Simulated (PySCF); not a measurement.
# Computed NMR parameters against published values

Atoms are numbered as in `[CH3:1][CH2:2][C:3](=[O:4])[O:5][CH3:6]` (H(Xn): hydrogen on atom n).

Measured values that the calculation should reproduce: δ 13C C2 27.2; C1 9.2; δ 1H H(C2) 2.32; H(C1) 1.15 ppm (measured; solution, not stated per compound (mostly CDCl3 or CCl4); Pretsch, Buehlmann, Badertscher, Structure Determination of Organic Compounds, 4th ed. (2009)).

Fast rotation and ring inversion assumed for equivalent nuclei, one conformer, isolated molecule, non-relativistic. Geometry from GFN2-xTB; σ from GIAO-PBE0/pcSseg-1; PySCF 2.14.

**Question.** Set the calculated values beside the experiment.

**Answer.** 
Reference values: measured (solution, not stated per compound (mostly CDCl3 or CCl4); Pretsch, Buehlmann, Badertscher, Structure Determination of Organic Compounds, 4th ed. (2009)).
```json
{"atoms": "C2", "quantity": "δ 13C", "reference": "27.2", "computed": "30.3", "computed, scaled": "27.3"}
{"atoms": "C1", "quantity": "δ 13C", "reference": "9.2", "computed": "10.6", "computed, scaled": "8.1"}
{"atoms": "H(C2)", "quantity": "δ 1H", "reference": "2.32", "computed": "2.34", "computed, scaled": "2.30"}
{"atoms": "H(C1)", "quantity": "δ 1H", "reference": "1.15", "computed": "1.12", "computed, scaled": "1.14"}
```

Computed shifts are σ(ref) − σ with the named reference compound (TMS for H and C) calculated as an isolated molecule at the same level. The measured values may be among those fitted. Empirical linear scaling, fitted to shifts measured mostly in CDCl3 for H and C (δ vs TMS): 13C: δ = 179.97 − 0.974σ (rms 2.1 ppm, 958 shifts, 2.3 ppm with the 13 outliers that the fit left out); 1H: δ = 30.01 − 0.943σ (rms 0.17 ppm, 504 shifts, 0.18 ppm with the 4 outliers that the fit left out). Occasional misses reach two or three times the rms, and more in compound classes unlike the fitted ones.

**Question.** How far are the unscaled 13C shifts from the references?

**Answer.** Mean signed difference +2.25 ppm, mean absolute 2.25 ppm over 2 comparisons; the largest is +3.1 ppm at C2 (sp3 CH2 α to a carbonyl).

**Question.** How far are the unscaled 1H shifts from the references?

**Answer.** Mean signed difference -0.00 ppm, mean absolute 0.02 ppm over 2 comparisons; the largest is -0.03 ppm at H(C1) (hydrogen on a methyl carbon).

Timing: the PBE0/pcSseg-1 NMR shielding run behind this (14 atoms in its input) took 8.8 s of wall time on one thread (processor not recorded).
